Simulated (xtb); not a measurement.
Computed with GFN2-xTB in xtb.

```
xtb start.xyz --ohess tight --gfn 2 --chrg 0 --uhf 0 --iterations 400

# start.xyz
5

F      1.244086     0.231407    -0.340047
C     -0.029704    -0.069686     0.006903
F     -0.674981     1.103700     0.207794
H     -0.028946    -0.649194     0.932271
H     -0.510455    -0.616227    -0.806921
```

Output:

```
[...]
          :.................................................:
          :  # basis functions                  14          :
          :  # atomic orbitals                  14          :
          :  # shells                            8          :
          :  # electrons                        20          :
          :  max. iterations                   400          :
          :  Hamiltonian                  GFN2-xTB          :
          :  restarted?                      false          :
          :  GBSA solvation                  false          :
          :  PC potential                    false          :
          :  electronic temp.          300.0000000     K    :
          :  accuracy                    1.0000000          :
          :  -> integral cutoff          0.2500000E+02      :
          :  -> integral neglect         0.1000000E-07      :
          :  -> SCF convergence          0.1000000E-05 Eh   :
          :  -> wf. convergence          0.1000000E-03 e    :
          :  Broyden damping             0.4000000          :
          :  net charge                          0          :
          :  unpaired electrons                  0          :
          ...................................................

 iter      E             dE          RMSdq      gap      omega  full diag
   1    -12.6692176 -0.126692E+02  0.120E-05   14.71       0.0  T
   2    -12.6692176 -0.248690E-13  0.754E-06   14.71    5928.2  T
   3    -12.6692176 -0.355271E-14  0.116E-06   14.71   38631.3  T

   *** convergence criteria satisfied after 3 iterations ***

         #    Occupation            Energy/Eh            Energy/eV
      -------------------------------------------------------------
         1        2.0000           -0.8570403             -23.3213
       ...           ...                  ...                  ...
         4        2.0000           -0.6067036             -16.5092
         5        2.0000           -0.5988935             -16.2967
         6        2.0000           -0.5949088             -16.1883
         7        2.0000           -0.5279849             -14.3672
         8        2.0000           -0.5189941             -14.1225
         9        2.0000           -0.5142824             -13.9943
        10        2.0000           -0.4797015             -13.0533 (HOMO)
        11                          0.0607633               1.6535 (LUMO)
        12                          0.0820175               2.2318
        13                          0.0873753               2.3776
        14                          0.1635837               4.4513
      -------------------------------------------------------------
                  HL-Gap            0.5404648 Eh           14.7068 eV
             Fermi-level           -0.2094691 Eh           -5.6999 eV


         :::::::::::::::::::::::::::::::::::::::::::::::::::::
         ::                     SUMMARY                     ::
         :::::::::::::::::::::::::::::::::::::::::::::::::::::
         :: total energy             -12.617253966738 Eh    ::
         :: gradient norm              0.000070076426 Eh/a0 ::
         :: HOMO-LUMO gap             14.706795838330 eV    ::
         ::.................................................::
         :: SCC energy               -12.669217574524 Eh    ::
         :: -> isotropic ES            0.026061344685 Eh    ::
         :: -> anisotropic ES          0.000893826933 Eh    ::
         :: -> anisotropic XC         -0.010521993933 Eh    ::
         :: -> dispersion             -0.000987518984 Eh    ::
         :: repulsion energy           0.051963607786 Eh    ::
         :: add. restraining           0.000000000000 Eh    ::
         :: total charge               0.000000000000 e     ::
         :::::::::::::::::::::::::::::::::::::::::::::::::::::

           -------------------------------------------------
          |                Numerical Hessian                |
           -------------------------------------------------
step length          :   0.00500
SCC accuracy         :   0.30000
Hessian scale factor :   1.00000
frozen atoms in %    :   0.00000    0
RMS gradient         :   0.00007
estimated CPU  time      0.00 min
estimated wall time      0.00 min

writing file <hessian>.

 projected vibrational frequencies (cm⁻¹)
eigval :       -0.00    -0.00    -0.00     0.00     0.00     0.00
eigval :      478.98  1061.02  1062.56  1074.90  1204.21  1306.44
eigval :     1405.94  2922.03  2924.34
           -------------------------------------------------
          |                Property Printout                |
           -------------------------------------------------

    * Orbital Energies and Occupations

         #    Occupation            Energy/Eh            Energy/eV
      -------------------------------------------------------------
         1        2.0000           -0.8570403             -23.3213
         2        2.0000           -0.8489299             -23.1006
         3        2.0000           -0.6601151             -17.9626
         4        2.0000           -0.6067036             -16.5092
         5        2.0000           -0.5988935             -16.2967
         6        2.0000           -0.5949088             -16.1883
         7        2.0000           -0.5279849             -14.3672
         8        2.0000           -0.5189942             -14.1225
         9        2.0000           -0.5142824             -13.9943
        10        2.0000           -0.4797015             -13.0533 (HOMO)
        11                          0.0607633               1.6535 (LUMO)
        12                          0.0820175               2.2318
        13                          0.0873753               2.3776
        14                          0.1635837               4.4513
      -------------------------------------------------------------
                  HL-Gap            0.5404648 Eh           14.7068 eV
             Fermi-level           -0.2094691 Eh           -5.6999 eV

     #   Z          covCN         q      C6AA      α(0)
     1   9 F        0.785    -0.213    11.371     3.983
     2   6 C        3.414     0.270    19.079     6.706
     3   9 F        0.785    -0.213    11.371     3.983
     4   1 H        0.923     0.078     2.000     2.212
     5   1 H        0.923     0.078     2.000     2.212

 Mol. C6AA /au·bohr⁶  :        191.073971
 Mol. C8AA /au·bohr⁸  :       3688.794240
 Mol. α(0) /au        :         19.096246

Wiberg/Mayer (AO) data.
largest (>0.10) Wiberg bond orders for each atom

 ---------------------------------------------------------------------------
     #   Z sym  total        # sym  WBO       # sym  WBO       # sym  WBO
Molecule has the following symmetry elements: (C2) 2*(sigma)
It seems to be the C2v point group
 ---------------------------------------------------------------------------
     1   9 F    1.050 --     2 C    0.967
     2   6 C    3.848 --     1 F    0.967     3 F    0.967     4 H    0.957
                             5 H    0.957
     3   9 F    1.050 --     2 C    0.967
     4   1 H    0.994 --     2 C    0.957
     5   1 H    0.994 --     2 C    0.957
 ---------------------------------------------------------------------------

Topologies differ in total number of bonds
Writing topology from bond orders to xtbtopo.mol

molecular dipole:
                 x           y           z       tot (Debye)
 q only:       -0.317      -0.745       0.074
   full:       -0.382      -0.897       0.089       2.489
molecular quadrupole (traceless):
                xx          xy          yy          xz          yz          zz
 q only:       -1.243       0.674      -0.158       0.808      -0.221       1.401
  q+dip:       -2.613       1.310      -0.552       1.762      -0.442       3.164
   full:       -2.173       1.116      -0.404       1.450      -0.373       2.578

           -------------------------------------------------
          |                Geometry Summary                 |
           -------------------------------------------------

      molecular mass/u    :       52.0234237
   center of mass at/Å    :        0.1869729       0.4386280      -0.0434512
  moments of inertia/u·Å² :        0.1017507E+02   0.4673236E+02   0.5351370E+02
rotational constants/cm⁻¹ :        0.1656759E+01   0.3607272E+00   0.3150153E+00

 * 4 selected distances

     #   Z          #   Z                                           value/Å
     1   9 F        2   6 C                                       1.3441593
     2   6 C        3   9 F                                       1.3441593 (max)
     2   6 C        4   1 H                                       1.0986460 (min)
     2   6 C        5   1 H                                       1.0986460

 * 2 distinct bonds (by element types)

   Z      Z             #   av. dist./Å        max./Å        min./Å
   1 H    6 C           2     1.0986460     1.0986460     1.0986460
   6 C    9 F           2     1.3441593     1.3441593     1.3441593

           -------------------------------------------------
          |               Frequency Printout                |
           -------------------------------------------------
 projected vibrational frequencies (cm⁻¹)
eigval :       -0.00    -0.00    -0.00     0.00     0.00     0.00
eigval :      478.98  1061.02  1062.56  1074.90  1204.21  1306.44
eigval :     1405.94  2922.03  2924.34
 reduced masses (amu)
   1:  7.62   2: 18.26   3: 17.29   4: 17.29   5: 17.86   6: 16.42   7: 17.57   8:  5.61
   9: 14.01  10: 14.48  11:  1.66  12:  2.70  13:  1.88  14:  1.41  15:  2.02
 IR intensities (km·mol⁻¹)
   1: 21.86   2:  2.83   3:  0.01   4:  2.62   5:  0.36   6:  2.87   7: 15.53   8: 23.93
   9:207.72  10:101.10  11:  0.00  12: 15.35  13:  0.05  14: 30.00  15: 17.81
 Raman intensities (Ä⁴*amu⁻¹)
   1:  0.00   2:  0.00   3:  0.00   4:  0.00   5:  0.00   6:  0.00   7:  0.00   8:  0.00
   9:  0.00  10:  0.00  11:  0.00  12:  0.00  13:  0.00  14:  0.00  15:  0.00
 output can be read by thermo (or use thermo option).
 writing <g98.out> molden fake output.
 recommended (thermochemical) frequency scaling factor: 1.0
           -------------------------------------------------
          |             Thermodynamic Functions             |
           -------------------------------------------------

c2v symmetry found (for desy threshold:  0.10E+00) used in thermo

          ...................................................
          :                      SETUP                      :
          :.................................................:
          :  # frequencies                           9      :
          :  # imaginary freq.                       0      :
          :  linear?                             false      :
          :  only rotor calc.                    false      :
          :  symmetry                              c2v      :
          :  rotational number                       2      :
          :  scaling factor                  1.0000000      :
          :  rotor cutoff                   50.0000000 cm⁻¹ :
          :  imag. cutoff                  -20.0000000 cm⁻¹ :
          :.................................................:

    mode    ω/cm⁻¹     T·S(HO)/kcal·mol⁻¹    T·S(FR)/kcal·mol⁻¹   T·S(vib)
   ------------------------------------------------------------------------
   ------------------------------------------------------------------------

   temp. (K)  partition function   enthalpy   heat capacity  entropy
                                   cal/mol     cal/K/mol   cal/K/mol   J/K/mol
 298.15  VIB   1.14                  226.062      2.679      1.012
         ROT  0.609E+04              888.752      2.981     20.300
         INT  0.692E+04             1114.815      5.660     21.312
         TR   0.363E+27             1481.254      4.968     37.753
         TOT                        2596.0687    10.6279    59.0651   247.1282

       T/K    H(0)-H(T)+PV         H(T)/Eh          T*S/Eh         G(T)/Eh
   ------------------------------------------------------------------------
    298.15    0.413710E-02    0.347566E-01    0.280637E-01    0.669290E-02
   ------------------------------------------------------------------------

         :::::::::::::::::::::::::::::::::::::::::::::::::::::
         ::                  THERMODYNAMIC                  ::
         :::::::::::::::::::::::::::::::::::::::::::::::::::::
         :: total free energy         -12.610561064446 Eh   ::
         ::.................................................::
         :: total energy              -12.617253966738 Eh   ::
         :: zero point energy           0.030619516431 Eh   ::
         :: G(RRHO) w/o ZPVE           -0.023926614139 Eh   ::
         :: G(RRHO) contrib.            0.006692902292 Eh   ::
         :::::::::::::::::::::::::::::::::::::::::::::::::::::

optimized geometry written to: xtbopt.xyz

           -------------------------------------------------
          | TOTAL ENERGY              -12.617253966738 Eh   |
          | TOTAL ENTHALPY            -12.582497351481 Eh   |
          | TOTAL FREE ENERGY         -12.610561064446 Eh   |
          | GRADIENT NORM               0.000070067182 Eh/α |
          | HOMO-LUMO GAP              14.706795845202 eV   |
           -------------------------------------------------

------------------------------------------------------------------------
```

Cost: very roughly 0.10 core-seconds.
